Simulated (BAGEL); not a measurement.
# CH3BF (SMILES C[B]F) at 4 levels

Aim: a comparison of 4 runs (UHF/STO-3G, UHF/3-21G, UHF/6-31G, UHF/def2-SVP) of CH3BF. 

The calculation is run with BAGEL 1.2.2.

2 further runs of the same task are left out: 2 that didn't finish.

**1. The structure to begin with**

CH3BF: 6 atoms, total charge 0, spin state doublet. SMILES: `C[B]F`. The coordinates come from a PBE0-D4/def2-TZVP relaxation.

Bond lengths: C1–B2 1.554 Å, B2–F3 1.311 Å, C1–H4 1.094 Å, C1–H5 1.095 Å, C1–H6 1.094 Å. Angles: C1–B2–F3 123.9°, B2–C1–H4 109.5°, B2–C1–H5 112.9°, B2–C1–H6 109.7°, H4–C1–H5 109.3°, H4–C1–H6 105.8°, H5–C1–H6 109.3°.

**2. A single-point energy at UHF/STO-3G (density fitting with qzvpp-jkfit) (run 1)**

The input, input.json:

```json
{ "bagel" : [

{
  "title" : "molecule",
  "basis" : "sto-3g",
  "df_basis" : "qzvpp-jkfit",
  "geometry" : [
    { "atom" : "C", "xyz" : [ -0.57390982,  0.58675996, -0.32824543 ] },
    { "atom" : "B", "xyz" : [  0.54310729, -2.01747161,  0.44503050 ] },
    { "atom" : "F", "xyz" : [  2.80926686, -2.32228443,  1.39707452 ] },
    { "atom" : "H", "xyz" : [ -2.31207991,  0.93673724,  0.73604833 ] },
    { "atom" : "H", "xyz" : [  0.74304031,  2.15164217, -0.01814137 ] },
    { "atom" : "H", "xyz" : [ -1.12986725,  0.54405215, -2.31907190 ] }
  ]
},
{ "title" : "uhf", "charge" : 0, "nopen" : 1 },
{ "title" : "print", "file" : "orbitals.molden", "orbitals" : true }

]}
```

The run is started by

```sh
$ BAGEL_NUM_THREADS=1 BAGEL input.json > input.out
```

The log of the run:

```text
* using 1 threads per process

  ===============================================================
  ===============================================================

  *** Geometry ***

  { "atom" : "C", "xyz" : [     -0.573910,      0.586760,     -0.328245 ] },
  { "atom" : "B", "xyz" : [      0.543107,     -2.017472,      0.445030 ] },
  { "atom" : "F", "xyz" : [      2.809267,     -2.322284,      1.397075 ] },
  { "atom" : "H", "xyz" : [     -2.312080,      0.936737,      0.736048 ] },
  { "atom" : "H", "xyz" : [      0.743040,      2.151642,     -0.018141 ] },
  { "atom" : "H", "xyz" : [     -1.129867,      0.544052,     -2.319072 ] },

  Number of auxiliary basis functions:      281

  Since a DF basis is specified, we compute 2- and 3-index integrals:
    o Being stored without compression. Storage requirement is 0.001 GB

  Number of basis functions:       18
  Number of electrons      :       23

    * METHOD: MOLECULE                             0.08

  *** Open-shell HF ***

  === Nuclear Repulsion ===
    57.5849339495

      * DIIS with orbital gradients will be used.

  === UHF iteration (sto-3g) ===
      0       -161.47874082          0.03919261           0.01
      1       -161.53411925          0.01294115           0.01
      2       -161.54189358          0.00513834           0.01
[... 12 lines of this table left out ...]
     15       -161.54398064          0.00000001           0.01
    * SCF iteration converged.

    * S^2 (UHF) is 0.7528

    * Permanent dipole moment:
           (    0.173335,    -0.019865,     0.071080) a.u.

    * METHOD: UHF                                  0.18

    * METHOD: PRINT                                0.00

  ===============================================================
```

Run time: 0.42 s. Hardware: 1 thread of Arm Neoverse N1, shared host.

**3. A single-point energy at UHF/3-21G (density fitting with qzvpp-jkfit) (run 2)**

The input, calc.json:

```json
{ "bagel" : [

{
  "title" : "molecule",
  "basis" : "3-21g",
  "df_basis" : "qzvpp-jkfit",
  "geometry" : [
    { "atom" : "C", "xyz" : [    -0.57390982,     0.58675996,    -0.32824543 ] },
    { "atom" : "B", "xyz" : [     0.54310729,    -2.01747161,     0.44503050 ] },
    { "atom" : "F", "xyz" : [     2.80926686,    -2.32228443,     1.39707452 ] },
    { "atom" : "H", "xyz" : [    -2.31207991,     0.93673724,     0.73604833 ] },
    { "atom" : "H", "xyz" : [     0.74304031,     2.15164217,    -0.01814137 ] },
    { "atom" : "H", "xyz" : [    -1.12986725,     0.54405215,    -2.31907190 ] }
  ]
},

{
  "title" : "uhf",
  "nopen" : 1
},

{
  "title" : "print",
  "file" : "orbitals.molden",
  "orbitals" : "true"
}

]}
```

The run is started by

```sh
$ BAGEL_NUM_THREADS=1 BAGEL calc.json > calc.out
```

The log of the run:

```text
* using 1 threads per process

  ===============================================================
  ===============================================================

  *** Geometry ***

  { "atom" : "C", "xyz" : [     -0.573910,      0.586760,     -0.328245 ] },
  { "atom" : "B", "xyz" : [      0.543107,     -2.017472,      0.445030 ] },
  { "atom" : "F", "xyz" : [      2.809267,     -2.322284,      1.397075 ] },
  { "atom" : "H", "xyz" : [     -2.312080,      0.936737,      0.736048 ] },
  { "atom" : "H", "xyz" : [      0.743040,      2.151642,     -0.018141 ] },
  { "atom" : "H", "xyz" : [     -1.129867,      0.544052,     -2.319072 ] },

  Number of auxiliary basis functions:      281

  Since a DF basis is specified, we compute 2- and 3-index integrals:
    o Being stored without compression. Storage requirement is 0.002 GB

  Number of basis functions:       33
  Number of electrons      :       23

    * METHOD: MOLECULE                             0.08

  *** Open-shell HF ***

  === Nuclear Repulsion ===
    57.5849339495

      * DIIS with orbital gradients will be used.

  === UHF iteration (3-21g) ===
      0       -162.74631372          0.06433935           0.01
      1       -162.82648512          0.03555114           0.01
      2       -162.84445512          0.02047498           0.01
[... 14 lines of this table left out ...]
     17       -162.85257830          0.00000001           0.01
    * SCF iteration converged.

    * S^2 (UHF) is 0.7521

    * Permanent dipole moment:
           (    0.395479,    -0.342863,     0.200545) a.u.

    * METHOD: UHF                                  0.31

    * METHOD: PRINT                                0.01

  ===============================================================
```

Run time: 0.56 s. Hardware: 1 thread of Arm Neoverse N1, shared host.

Run 3 isn't shown in full; the table further down has it.

**4. A single-point energy at UHF/def2-SVP (density fitting with qzvpp-jkfit) (run 4)**

The input, input.json:

```json
{ "bagel": [

{
  "title": "molecule",
  "basis": "svp",
  "df_basis": "qzvpp-jkfit",
  "angstrom": "true",
  "geometry": [
    { "atom": "C", "xyz": [   -0.303700,    0.310500,   -0.173700 ] },
    { "atom": "B", "xyz": [    0.287400,   -1.067600,    0.235500 ] },
    { "atom": "F", "xyz": [    1.486600,   -1.228900,    0.739300 ] },
    { "atom": "H", "xyz": [   -1.223500,    0.495700,    0.389500 ] },
    { "atom": "H", "xyz": [    0.393200,    1.138600,   -0.009600 ] },
    { "atom": "H", "xyz": [   -0.597900,    0.287900,   -1.227200 ] }
  ]
},
{ "title": "uhf", "charge": 0, "nopen": 1 },
{ "title": "print", "file": "orbitals.molden", "orbitals": "true" }

]}
```

The run is started by

```sh
$ BAGEL_NUM_THREADS=1 BAGEL input.json > input.out
```

The log of the run:

```text
* using 1 threads per process

  ===============================================================
  ===============================================================

  *** Geometry ***

  { "atom" : "C", "xyz" : [     -0.573910,      0.586760,     -0.328245 ] },
  { "atom" : "B", "xyz" : [      0.543107,     -2.017472,      0.445031 ] },
  { "atom" : "F", "xyz" : [      2.809267,     -2.322284,      1.397075 ] },
  { "atom" : "H", "xyz" : [     -2.312080,      0.936737,      0.736048 ] },
  { "atom" : "H", "xyz" : [      0.743040,      2.151642,     -0.018141 ] },
  { "atom" : "H", "xyz" : [     -1.129867,      0.544052,     -2.319072 ] },

  Number of auxiliary basis functions:      281

  Since a DF basis is specified, we compute 2- and 3-index integrals:
    o Being stored without compression. Storage requirement is 0.007 GB

  Number of basis functions:       57
  Number of electrons      :       23

    * METHOD: MOLECULE                             0.10

  *** Open-shell HF ***

  === Nuclear Repulsion ===
    57.5849339075

      * DIIS with orbital gradients will be used.

  === UHF iteration (svp) ===
      0       -163.44619612          0.04576226           0.03
      1       -163.56671956          0.02642504           0.03
      2       -163.59614010          0.01512318           0.03
[... 13 lines of this table left out ...]
     16       -163.61068281          0.00000001           0.03
    * SCF iteration converged.

    * S^2 (UHF) is 0.7524

    * Permanent dipole moment:
           (    0.344949,    -0.385078,     0.185922) a.u.

    * METHOD: UHF                                  0.59

    * METHOD: PRINT                                0.02

  ===============================================================
```

It took 0.91 s on 1 thread of Arm Neoverse N1, shared host.

**5. Overview of the runs**

```csv
run,level,energy (Eh),dipole moment (D),⟨S²⟩,wall time
1,UHF/STO-3G (density fitting with qzvpp-jkfit),-161.543981,0.48,0.753,0.42 s
2,UHF/3-21G (density fitting with qzvpp-jkfit),-162.852578,1.42,0.752,0.56 s
3,UHF/6-31G (density fitting with qzvpp-jkfit),-163.682745,1.74,0.752,0.56 s
4,UHF/def2-SVP (density fitting with qzvpp-jkfit),-163.610683,1.40,0.752,0.91 s
```

**6. Results**

| quantity | value |
| --- | --- |
| run 4: total energy | -163.61068 Eh |
| run 4: dipole moment | 1.40 D |
| run 4: ⟨S²⟩ | 0.752 |

The dipole moment (its size) runs from 0.48 D (UHF/STO-3G) to 1.74 D (UHF/6-31G). In run 1 the basis is minimal, so the values are rough. All runs together took 2.5 s, the longest 0.91 s.
